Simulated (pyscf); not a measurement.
Elementary routes open to H₂S + germylene (GeH₂) [singlet] in the gas phase (singlet surface):
A. HS–GeH: [singlet] + hydrogen (H₂) (H–S, Ge–H broken; Ge–S, H–H formed)
B. HS–GeH₃ (H–S broken; Ge–S, Ge–H formed)

PySCF, gas phase, ωB97X-D3(BJ)/def2-SVP geometries.

Task: Rank the routes by free-energy barrier at 900 K, lowest first, for ωB97M-D3(BJ)/def2-TZVP energies (ideal gas, 1 atm, RRHO with modes under 100 cm⁻¹ raised to 100, one conformer, R ln 2 for chiral ones without a mode under 150 cm⁻¹).

Result: A (128.0 kJ/mol), B (148.4 kJ/mol)

Route A is the fastest of these, ahead of the next by 20.4 kJ/mol. The most stable products are those of A (ΔG = -78.2 kJ/mol), so kinetics and thermodynamics agree. At 298 K A is still the fastest. A: On the reactant side the descent ends in an adduct with a Ge–S contact, 77.7 kJ/mol under the separated species and 64.4 kJ/mol under the saddle at ωB97X-D3(BJ)/def2-TZVP. B: On the reactant side the descent ends in an adduct with a Ge–S contact, 76.3 kJ/mol under the separated species and 87.8 kJ/mol under the saddle at ωB97X-D3(BJ)/def2-TZVP. Only these routes are compared; each barrier is that of the saddle found, and lower ones may exist. Elements up to Kr have no core potential and no relativistic terms here.
